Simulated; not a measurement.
System: rock-salt LiBr. Method: r²SCAN0 (plane waves, PAW).

Numerical settings: plane-wave cutoff 600 eV, 8×8×8 k mesh, finite displacements, scalar-relativistic PAW data made under PBE.

Cell (relaxed at this level):

Space group Fm-3m (No. 225); a = b = c = 5.4579 Å, α = β = γ = 90.00°

```csv
atom,site,symmetry,x,y,z
Li,4a,m-3m,0.0000,0.0000,0.0000
Br,4b,m-3m,0.5000,0.5000,0.5000
```
(The calculation used a cell of 2 atoms; values per cell refer to that cell.)

### Question
Estimate the zone-centre TO phonon frequency that the calculation returns.

### Answer

- zone-centre TO phonon frequency = 161 cm⁻¹

It cost very roughly 70 core-minutes of CPU time.
